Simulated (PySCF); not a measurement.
# One shape, several levels: SiS (SMILES [Si-]#[S+])

Wanted: a comparison of 4 runs (HF/STO-3G, HF/3-21G, B3LYP/6-31G*, SCS-MP2/cc-pVTZ) of SiS. Input form: a Python script.

The results are computed with PySCF 2.14.0.

1 further run of the same task is left out (it didn't finish).

## 1. The system as given

SiS: 2 atoms, total charge 0, spin state singlet. SMILES: `[Si-]#[S+]`. The Si1–S2 distance was set to 3.473 Å, away from the relaxed value.

## 2. The energy at HF/STO-3G (run 1)

Contents of calc.py:

```python
from pyscf import gto, scf

mol = gto.Mole()
mol.atom = '''
Si     0.000000     0.000000    -2.916753
S      0.000000     0.000000     3.645888
'''
mol.max_memory = 1860
mol.charge = 0
mol.basis = 'sto-3g'
mol.unit = 'bohr'
mol.verbose = 3
mol.build()

hf = scf.RHF(mol)
hf.conv_tol = 1e-10
hf.kernel()
if not hf.converged:
    hf = hf.newton().run(hf.mo_coeff, hf.mo_occ)

e_final = hf.e_tot
print(f'total energy: {e_final:.8f} hartree')
```

Started as:

```bash
$ OMP_NUM_THREADS=1 python calc.py
```

The log of the run:

```text
converged SCF energy = -678.437674062492
total energy: -678.43767406 hartree
```

Wall time 0.54 s (1 thread of Arm Neoverse V2, shared host); peak memory 0.1 GiB.

## 3. The energy at HF/3-21G (run 2)

Contents of run.py:

```python
from pyscf import gto, scf

mol = gto.Mole()
mol.atom = [
    ('Si', (0.000000, 0.000000, -1.543479)),
    ('S', (0.000000, 0.000000, 1.929321)),
]
mol.charge = 0
mol.basis = '3-21g'
mol.verbose = 4
mol.spin = 0
mol.max_memory = 1860
mol.build()

mf = scf.RHF(mol)
mf.conv_tol = 1e-10
mf.kernel()
if not mf.converged:
    mf = mf.newton().run(mf.mo_coeff, mf.mo_occ)

e_tot = mf.e_tot
print(f'total energy: {e_tot:.8f} hartree')
```

Started as:

```bash
$ OMP_NUM_THREADS=1 python run.py
```

The log of the run:

```text
PySCF version 2.14.0

[INPUT] num. atoms = 2
[INPUT] num. electrons = 30
[INPUT] charge = 0
[INPUT] spin (= nelec alpha-beta = 2S) = 0
[INPUT] symmetry False subgroup None
[INPUT] Mole.unit = angstrom
[INPUT] Symbol           X                Y                Z      unit          X                Y                Z       unit  Magmom
[INPUT]  1 Si     0.000000000000   0.000000000000  -1.543479000000 AA    0.000000000000   0.000000000000  -2.916752589018 Bohr   0.0
[INPUT]  2 S      0.000000000000   0.000000000000   1.929321000000 AA    0.000000000000   0.000000000000   3.645888296372 Bohr   0.0

nuclear repulsion = 34.1326005661368
number of shells = 14
number of NR pGTOs = 54
number of NR cGTOs = 26
basis = 3-21g
ecp = {}

[... 49 lines left out ...]
converged SCF energy = -682.794524285736
total energy: -682.79452429 hartree
```

Wall time 0.54 s (1 thread of Arm Neoverse V2, shared host); peak memory 0.1 GiB.

Run 3 isn't shown in full; the table further down has it.

## 4. A single-point energy at SCS-MP2/cc-pVTZ (run 4)

Contents of input.py:

```python
from pyscf import gto, mp

mol = gto.Mole()
mol.atom = 'Si 0.000000 0.000000 -1.543479; S 0.000000 0.000000 1.929321'
mol.verbose = 3
mol.basis = 'cc-pvtz'
mol.max_memory = 1860
mol.spin = 0
mol.build()

hf = mol.RHF()
hf.conv_tol = 1e-10
hf.kernel()
if not hf.converged:
    hf = hf.newton().run(hf.mo_coeff, hf.mo_occ)

pt = mp.MP2(hf, frozen=10).run()
e_tot = hf.e_tot + 1.2 * pt.e_corr_os + pt.e_corr_ss / 3
print(f'total energy: {e_tot:.8f} hartree')
```

Started as:

```bash
$ OMP_NUM_THREADS=1 python input.py
```

The log of the run:

```text
converged SCF energy = -686.256655124142
E(RMP2) = -686.479207944051  E_corr = -0.222552819909192
E(SCS-RMP2) = -686.490044006747  E_corr = -0.233388882604862
total energy: -686.49004401 hartree
```

Wall time 1.1 s (1 thread of Arm Neoverse V2, shared host); peak memory 0.14 GiB.

## 5. Overview of the runs

```
run                               level  integration grid  frozen core orbitals  energy (Eh)  dipole moment (D) of the reference  HOMO energy (eV)  LUMO energy (eV)  wall time
  1                           HF/STO-3G                 –                     –  -678.437674                                2.08             -2.57              5.66     0.54 s
  2                            HF/3-21G                 –                     –  -682.794524                                4.40             -7.82             -0.90     0.54 s
  3  B3LYP/6-31G* (spherical functions)                 5                     –  -687.466572                                5.59             -5.96             -4.67      3.6 s
  4                     SCS-MP2/cc-pVTZ                 –                    10  -686.490044                                4.80             -7.90             -0.98      1.1 s
```

## 6. Outcome

| quantity | value |
| --- | --- |
| run 4: total energy | -686.49004 Eh |
| run 4: dipole moment (Hartree–Fock density) | 4.80 D |
| run 4: HOMO energy (Hartree–Fock orbitals) | -7.90 eV |
| run 4: LUMO energy (Hartree–Fock orbitals) | -0.98 eV |
| run 4: HOMO–LUMO gap (Hartree–Fock orbitals) | 6.92 eV |
| run 4: correlation energy (10 core orbitals frozen) | -233.4 mEh |

What this shows: Over runs 1, 2, 3 the dipole moment (its size) runs from 2.08 D (HF/STO-3G) to 5.59 D (B3LYP/6-31G*). The two ends differ in method and basis. Over runs 1, 2, 3 the HOMO–LUMO gap runs from 1.28 eV (B3LYP/6-31G*) to 8.23 eV (HF/STO-3G). In run 1 the basis is minimal, so the values are rough. In all runs a closed-shell determinant meets a far-stretched bond; if it breaks into open shells, such a determinant describes it badly, and no broken-symmetry solution was shown. All runs together took 5.8 s, the longest 3.6 s.
